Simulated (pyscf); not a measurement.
H₂B–AsH₂ + water (H₂O) → AsH₃ + H₂B–OH, a four-centre exchange (singlet surface; As–B, H–O broken, As–H, B–O formed). Structures and frequencies: ωB97X-D3(BJ)/def2-SVP in PySCF. MP2 and CC: frozen core, UHF for open shells. ΔMP2 is the change of the MP2 total energy from the triple- to the quadruple-zeta basis. Energies in kcal/mol from the separated reactants.

Small-basis levels: PySCF, no dispersion term, spherical d functions. AM1 to PM7: differences of heats of formation from MOPAC. Cost: rough CPU time at the saddle relative to B3LYP/6-31G*+LANL2DZ, from one job on a shared machine.

```json
[
 {"level": "HF/STO-3G", "barrier": "25.5", "reaction energy": "-42.2", "cost": "0.1"},
 {"level": "HF/3-21G", "barrier": "24.0", "reaction energy": "-38.1", "cost": "0.1"},
 {"level": "SVWN5/6-31G*+LANL2DZ", "barrier": "-13.4", "reaction energy": "-35.4", "cost": "1"},
 {"level": "BP86/6-31G*+LANL2DZ", "barrier": "2.5", "reaction energy": "-34.3", "cost": "1"},
 {"level": "B3LYP/STO-3G", "barrier": "-10.9", "reaction energy": "-54.6", "cost": "0.8"},
 {"level": "B3LYP/3-21G", "barrier": "-5.8", "reaction energy": "-44.2", "cost": "1.0"},
 {"level": "B3LYP/LANL2DZ", "barrier": "16.3", "reaction energy": "-30.0", "cost": "1.0"},
 {"level": "M06-2X/6-31G*+LANL2DZ", "barrier": "7.2", "reaction energy": "-34.5", "cost": "2"},
 {"level": "B3LYP/6-311+G**+LANL2DZ", "barrier": "15.2", "reaction energy": "-29.5", "cost": "2"},
 {"level": "PBE/def2-SVP", "barrier": "-6.9", "reaction energy": "-36.8", "cost": "3"},
  {"level": "PM3", "barrier": "8.2", "reaction energy": "-47.6", "cost": "–"},
  {"level": "PM7", "barrier": "20.4", "reaction energy": "-16.3", "cost": "–"},
 {"level": "CCSD(T)/def2-TZVPP + ΔMP2(QZVPP)", "barrier": "11.2", "reaction energy": "-28.2", "cost": "–"}
]
```

Against the last row the barrier runs from -24.6 (SVWN5/6-31G*+LANL2DZ) to +14.3 kcal/mol (HF/STO-3G). At SVWN5/6-31G*+LANL2DZ, B3LYP/STO-3G, B3LYP/3-21G, PBE/def2-SVP this geometry lies under one side, so the entry may be no barrier of that level: it is a single point on another level's saddle. CCSD(T)/def2-TZVPP + ΔMP2(QZVPP) has limits of its own. On the reactant side the descent ends in an adduct with a B–O contact, 15.6 kcal/mol under the separated species and 24.3 kcal/mol under the saddle at ωB97X-D3(BJ)/def2-TZVP. What is counted as formed (B–O) is already present as a longer contact in the reactant adduct; forming that adduct is a step of its own. At ωB97X-D3(BJ) the barrier from the zero used here is 8.7 kcal/mol. One saddle was located; it need not be the lowest between these sides. The CCSD(T) − MP2 part came from the unnamed code, without density fitting, on the same reference. The frozen core leaves the outer d or s,p core shells of the metals and heavy elements correlated in the MP2 and CC values, and def2-TZVPP describes them poorly, which can shift differences by a few kcal/mol. In the def2 sets elements up to Kr have no core potential.
